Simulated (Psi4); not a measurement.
# C2H2F (SMILES C=[C]F): U-wB97X-D/STO-3G (sweep point 1)

Aim: the vertical electron affinity of C2H2F at U-wB97X-D/STO-3G (sweep point 1), from 2 runs. The job is set up through a Python script.

The results are computed with Psi4 1.11.

## 1. The system as given

C2H2F: 5 atoms, total charge 0, spin state doublet. SMILES: `C=[C]F`. The shape is that of a PBE0-D4/def2-TZVP optimisation.

Bond lengths: C1–C2 1.309 Å, C2–F3 1.302 Å, C1–H4 1.087 Å, C1–H5 1.080 Å. Angles: C1–C2–F3 130.3°, C2–C1–H4 120.7°, C2–C1–H5 119.9°, H4–C1–H5 119.4°.

## 2. The energy at U-wB97X-D/STO-3G (sweep point 1)

File calc.py:

```python
import psi4

psi4.set_memory('1600 MB')
psi4.set_num_threads(1)
psi4.set_output_file('output.dat', False)

mol = psi4.geometry("""
0 2
C      0.488200    -0.200400     0.008400
C     -0.592700     0.393700     0.447100
F     -1.725600     0.629500    -0.148900
H      0.534700    -0.590400    -1.005400
H      1.345200    -0.306200     0.657500
units angstrom
symmetry c1
""")

psi4.set_options({
    'reference': 'uks',
    'puream': True,
    'scf_type': 'pk',
    'dft_radial_points': 99,
    'dft_spherical_points': 590,
    'maxiter': 150,
})

result, w = psi4.energy('wb97x-d/STO-3G', return_wfn=True)
print(f'total energy {result:.8f} hartree = {result * 27.211386:.5f} eV')
for k, v in sorted(psi4.core.scalar_variables().items()):
    print(f'{k:45s} {v:18.10f}')
```

Started as:

```console
$ python calc.py
```

output.dat, cut to the lines that bear on the results:

```text
[...]
  Running in c1 symmetry.
[...]
  Nuclear repulsion =   60.961139739115154
[...]
  Multiplicity = 2
[...]
  Nalpha       = 12
  Nbeta        = 11
[...]
    Number of basis functions: 17
[...]
   @UKS iter   1:  -174.68168810833026   -1.33075e+00   9.69789e-03 ADIIS/DIIS
[...]
   @UKS iter  10:  -174.70341454616559   -5.77634e-09   5.41220e-07 DIIS
[...]
   @S^2 Observed:                7.637694139E-01
[...]
    Orbital Energies [Eh]
    ---------------------
    Alpha Occupied:
       1A    -24.625230     2A    -10.148076     3A    -10.083175
       4A     -1.298201     5A     -0.811765     6A     -0.608821
       7A     -0.513358     8A     -0.509197     9A     -0.461553
      10A     -0.420475    11A     -0.262991    12A     -0.239864
    Alpha Virtual:
      13A      0.220317    14A      0.400990    15A      0.533814
      16A      0.681115    17A      0.824359
    Beta Occupied:
[...]
  @UKS Final Energy:  -174.70341454616559
   => Energetics <=
    Nuclear Repulsion Energy =             60.9611397391151542
    One-Electron Energy =                -361.2620504058634197
    Two-Electron Energy =                 140.9867770003143619
    DFT Exchange-Correlation Energy =     -15.3887528837508150
    Empirical Dispersion Energy =          -0.0005279959808498
    VV10 Nonlocal Energy =                  0.0000000000000000
    Total Energy =                       -174.7034145461655896
[...]
 Multipole Moments:
 ------------------------------------------------------------------------------------
     Multipole            Electronic (a.u.)      Nuclear  (a.u.)        Total (a.u.)
 ------------------------------------------------------------------------------------
 L = 1.  Multiply by 2.5417464519 to convert [e a0] to [Debye]
 Dipole X            :         -4.1153514            4.0554146           -0.0599369
 Dipole Y            :          1.6999540           -1.7111878           -0.0112337
 Dipole Z            :          0.1367016           -0.2330006           -0.0962990
 Magnitude           :                                                    0.1139830
[...]
```

The script printed:

```text
total energy -174.70341455 hartree = -4753.92205 eV
CURRENT ENERGY                                   -174.7034145462
CURRENT REFERENCE ENERGY                         -174.7034145462
DD SOLVATION ENERGY                                 0.0000000000
DFT FUNCTIONAL TOTAL ENERGY                      -174.7028865502
DFT TOTAL ENERGY                                 -174.7034145462
DFT VV10 ENERGY                                     0.0000000000
DFT XC ENERGY                                     -15.3887528838
DISPERSION CORRECTION ENERGY                       -0.0005279960
GRID ELECTRONS ALPHA                               12.0000001642
GRID ELECTRONS BETA                                11.0000001745
GRID ELECTRONS TOTAL                               23.0000003387
NUCLEAR REPULSION ENERGY                           60.9611397391
ONE-ELECTRON ENERGY                              -361.2620504059
PCM POLARIZATION ENERGY                             0.0000000000
PE ENERGY                                           0.0000000000
SCF ITERATION ENERGY                             -174.7034145462
SCF ITERATIONS                                     10.0000000000
SCF TOTAL ENERGY                                 -174.7034145462
TWO-ELECTRON ENERGY                               140.9867770003
WB97X-D DISPERSION CORRECTION ENERGY               -0.0005279960
XC GRID RADIAL POINTS                              99.0000000000
XC GRID SPHERICAL POINTS                          590.0000000000
XC GRID TOTAL POINTS                           276198.0000000000
```

Wall time 5.7 s (1 thread of Intel Xeon Platinum 8488C (Sapphire Rapids), shared host); peak memory 0.34 GiB.

## 3. The singlet anion, same level

File job.py:

```python
import psi4

psi4.set_memory(1600000000)
psi4.set_num_threads(1)
psi4.set_output_file('output.dat', False)

geom = psi4.geometry("""
-1 1
C      0.488200    -0.200400     0.008400
C     -0.592700     0.393700     0.447100
F     -1.725600     0.629500    -0.148900
H      0.534700    -0.590400    -1.005400
H      1.345200    -0.306200     0.657500
symmetry c1
""")

psi4.set_options({
    'basis': 'STO-3G',
    'puream': True,
    'scf_type': 'pk',
    'dft_radial_points': 99,
    'dft_spherical_points': 590,
})

result, w = psi4.energy("wb97x-d", molecule=geom, return_wfn=True)
print('E =', round(result, 9))
for k, v in sorted(psi4.core.scalar_variables().items()):
    print(f'{k:45s} {v:18.10f}')
```

Started as:

```console
$ python job.py
```

output.dat, cut to the lines that bear on the results:

```text
[...]
  Running in c1 symmetry.
[...]
  Nuclear repulsion =   60.961139739115154
[...]
  Multiplicity = 1
[...]
  Nalpha       = 12
  Nbeta        = 12
[...]
    Number of basis functions: 17
[...]
   @RKS iter   1:  -174.51216097178457   -1.16122e+00   8.94921e-03 ADIIS/DIIS
[...]
   @RKS iter   8:  -174.53273521382150   -1.12991e-09   2.03836e-07 DIIS
[...]
    Orbital Energies [Eh]
    ---------------------
    Doubly Occupied:
       1A    -24.169390     2A     -9.672197     3A     -9.598989
       4A     -0.904750     5A     -0.432061     6A     -0.240794
       7A     -0.154680     8A     -0.122428     9A     -0.074805
      10A     -0.037061    11A      0.106737    12A      0.244347
[...]
  @RKS Final Energy:  -174.53273521382150
   => Energetics <=
    Nuclear Repulsion Energy =             60.9611397391151542
    One-Electron Energy =                -370.1147307890641969
    Two-Electron Energy =                 150.4137506247763270
    DFT Exchange-Correlation Energy =     -15.7923667926679077
    Empirical Dispersion Energy =          -0.0005279959808498
    VV10 Nonlocal Energy =                  0.0000000000000000
    Total Energy =                       -174.5327352138214962
[...]
 Multipole Moments:
 ------------------------------------------------------------------------------------
     Multipole            Electronic (a.u.)      Nuclear  (a.u.)        Total (a.u.)
 ------------------------------------------------------------------------------------
 L = 1.  Multiply by 2.5417464519 to convert [e a0] to [Debye]
 Dipole X            :         -4.9222780            4.0554146           -0.8668635
 Dipole Y            :          1.8295201           -1.7111878            0.1183323
 Dipole Z            :         -0.3926220           -0.2330006           -0.6256225
 Magnitude           :                                                    1.0755735
[...]
```

Standard output:

```text
E = -174.532735214
CURRENT ENERGY                                   -174.5327352138
CURRENT REFERENCE ENERGY                         -174.5327352138
DD SOLVATION ENERGY                                 0.0000000000
DFT FUNCTIONAL TOTAL ENERGY                      -174.5322072178
DFT TOTAL ENERGY                                 -174.5327352138
DFT VV10 ENERGY                                     0.0000000000
DFT XC ENERGY                                     -15.7923667927
DISPERSION CORRECTION ENERGY                       -0.0005279960
GRID ELECTRONS ALPHA                               12.0000001644
GRID ELECTRONS BETA                                12.0000001644
GRID ELECTRONS TOTAL                               24.0000003287
NUCLEAR REPULSION ENERGY                           60.9611397391
ONE-ELECTRON ENERGY                              -370.1147307891
PCM POLARIZATION ENERGY                             0.0000000000
PE ENERGY                                           0.0000000000
SCF ITERATION ENERGY                             -174.5327352138
SCF ITERATIONS                                      8.0000000000
SCF TOTAL ENERGY                                 -174.5327352138
TWO-ELECTRON ENERGY                               150.4137506248
WB97X-D DISPERSION CORRECTION ENERGY               -0.0005279960
XC GRID RADIAL POINTS                              99.0000000000
XC GRID SPHERICAL POINTS                          590.0000000000
XC GRID TOTAL POINTS                           276198.0000000000
```

Run time: 3.9 s. Hardware: 1 thread of Intel Xeon Platinum 8488C (Sapphire Rapids), shared host; peak memory 0.34 GiB.

## 4. Summary of results

At U-wB97X-D/STO-3G (sweep point 1):

| quantity | value |
| --- | --- |
| doublet C2H2F: total energy | -174.70341 Eh |
| doublet C2H2F: dipole moment | 0.29 D |
| doublet C2H2F: HOMO energy (highest over α and β) | -6.53 eV |
| doublet C2H2F: LUMO energy (lowest over α and β) | 2.89 eV |
| doublet C2H2F: dispersion energy | -1.39 kJ/mol |
| doublet C2H2F: ⟨S²⟩ | 0.764 |
| singlet anion: total energy | -174.53274 Eh |
| singlet anion: HOMO energy | 6.65 eV |
| singlet anion: LUMO energy | 17.17 eV |
| singlet anion: HOMO–LUMO gap (to an unbound level, set by the basis) | 10.52 eV |
| singlet anion: dispersion energy | -1.39 kJ/mol |
| vertical electron affinity (to the singlet anion) | -4.644 eV |

**Reading.** The anion lies 4.64 eV (107 kcal/mol) above the neutral: the electron isn't bound at this level, and such a value depends on the basis. Without diffuse functions anions come out too high. In a minimal basis such a difference can be off by several eV, whatever the method. The HOMO (singlet anion) lies at positive energy, 6.65 eV; only total energies tell whether the electron is bound.
